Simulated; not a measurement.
# Structure relaxation of Rh3C

These are results of DFT PBE, scalar-relativistic, plane waves, PAW, not measurements. Cutoff 420 eV, Γ-centred k mesh, Gaussian smearing, no spin polarisation in the final step.

Rh3C was placed on the Ni3Sn (D0_19) structure type (P6_3/mmc, No. 194), with C in place of Sn, Rh in place of Ni, at a guessed volume.

```xyz
8
Lattice="5.1229 0.0000 0.0000 -2.5615 4.4366 0.0000 0.0000 0.0000 4.1119" Properties=species:S:1:pos:R:3 pbc="T T T"
Rh    2.5615    2.9548    1.0280
Rh   -1.2782    3.6957    3.0839
Rh    1.2833    0.7409    1.0280
Rh    0.0000    1.4818    3.0839
Rh    3.8396    0.7409    1.0280
Rh    1.2782    3.6957    3.0839
C     0.0000    2.9577    1.0280
C     2.5615    1.4789    3.0839
```

Cell and atoms relax at zero pressure; the relaxation can't lower the symmetry of the start. After a coarse first stage the cell is made exact in the group found at 0.06 Å.

The zero of energy is the elements' standard structures at the same level; no fitted shifts are applied.

Question: What does it relax into?

Answer: It keeps P6_3/mmc (No. 194), but not the shape of the type it started on. Conventional cell: a = 6.818 Å, c = 2.678 Å. Around Rh lie 2 C at 2.09 Å; C is coordinated by 6 Rh at 2.09 Å.

```
Rh C
1.0
     6.81800    0.00000    0.00000
    -3.40900    5.90456    0.00000
     0.00000    0.00000    2.67815
Rh C
6 2
Direct
  0.80271 0.60542 0.25000
  0.19729 0.80271 0.75000
  0.39458 0.19729 0.25000
  0.19729 0.39458 0.75000
  0.80271 0.19729 0.25000
  0.60542 0.80271 0.75000
  0.33333 0.66667 0.25000
  0.66667 0.33333 0.75000
```

Question: What are its volume, energy, density and gap?

Answer: The volume per atom is 13.48 Å³, the density is 9.88 g/cm³ and the energy over the elements is 0.50 eV/atom. The gap on the 6×6×14 mesh is 0 eV (a metal).

The final run used a 6×6×14 mesh on its 8-atom cell and 0.10 eV smearing. The k mesh leaves about 4 meV/atom of noise in metals. Symmetry constrained the relaxation, so the result can be a saddle point. The steps took roughly 2.9 core-minutes in all.